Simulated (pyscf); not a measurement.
**Four-centre exchange: H₃C–InH₂ (SMILES [CH3][InH2]) + H₂O (SMILES O) → H₃C–InH–OH (SMILES [CH3][InH][OH]) + H₂ (SMILES [H][H])**

Gas phase, singlet surface, charge 0. Bonds broken: In2–H6, O8–H9. Bonds formed: In2–O8, H6–H9. Single points on ωB97X-D3(BJ)/def2-SVP structures (PySCF, gas phase).

Transition state (Å):

```xyz
10

C     -1.0528    -0.6281     0.9818
In    -0.0125     0.4822    -0.5150
H     -0.8904    -1.7091     0.8567
H     -2.1280    -0.4140     0.8983
H     -0.7091    -0.3391     1.9863
H     -0.5933     2.4986    -0.2715
H      1.5647     0.5136    -1.1901
O     -1.4625     1.2565    -1.9350
H     -1.0758     2.1863    -1.0632
H     -1.1498     1.4501    -2.8286
```

One imaginary mode, 1200i cm⁻¹; descent along it reached the two sides named, in the forms told below.

```json
[
 {"bond": "In2–H6", "change": "breaks", "reactant side (Å)": "1.746", "saddle": "2.112", "product side": "2.9"},
 {"bond": "O8–H9", "change": "breaks", "reactant side (Å)": "0.967", "saddle": "1.332", "product side": "2.580"},
 {"bond": "In2–O8", "change": "forms", "reactant side (Å)": "2.419", "saddle": "2.172", "product side": "2.013"},
 {"bond": "H6–H9", "change": "forms", "reactant side (Å)": "2.9", "saddle": "0.978", "product side": "0.763"}
]
```

Electronic energies relative to the separated reactants (kcal/mol):

```json
[
 {"level": "ωB97X-D3(BJ)/def2-TZVP", "barrier": "9.7", "reaction energy": "-7.4", "reverse barrier": "17.1"},
 {"level": "PBE/def2-TZVP", "barrier": "6.4", "reaction energy": "-7.9", "reverse barrier": "14.3"},
 {"level": "r²SCAN/def2-TZVP", "barrier": "6.1", "reaction energy": "-8.6", "reverse barrier": "14.7"},
 {"level": "B3LYP-D3(BJ)/def2-TZVP", "barrier": "9.5", "reaction energy": "-7.7", "reverse barrier": "17.2"},
 {"level": "PBE0-D3(BJ)/def2-TZVP", "barrier": "9.1", "reaction energy": "-5.5", "reverse barrier": "14.6"},
 {"level": "M06-2X/def2-TZVP", "barrier": "7.7", "reaction energy": "-10.0", "reverse barrier": "17.7"},
 {"level": "ωB97M-D3(BJ)/def2-TZVP", "barrier": "11.8", "reaction energy": "-5.6", "reverse barrier": "17.4"},
 {"level": "HF/def2-TZVP", "barrier": "25.0", "reaction energy": "-2.1", "reverse barrier": "27.1"}
]
```

With ωB97M-D3(BJ)/def2-TZVP energies and thermal terms (ideal gas, 1 atm, RRHO with modes under 100 cm⁻¹ raised to 100, one conformer), in kcal/mol:

```csv
T (K),ΔH‡,ΔH
298,10.4,-7.5
600,10.5,-6.5
900,11.1,-5.6
1200,11.9,-5.0
```

On the reactant side the descent ends in an adduct with a In–O contact, 13.7 kcal/mol under the separated species and 23.4 kcal/mol under the saddle at ωB97X-D3(BJ)/def2-TZVP. What is counted as formed (In–O) is already present as a longer contact in the reactant adduct; forming that adduct is a step of its own. At the saddle there is also a short H–In contact that neither side keeps. This is the saddle that the search found; another between the same sides may lie lower. Elements past Kr carry the def2 core potentials, without spin-orbit coupling.
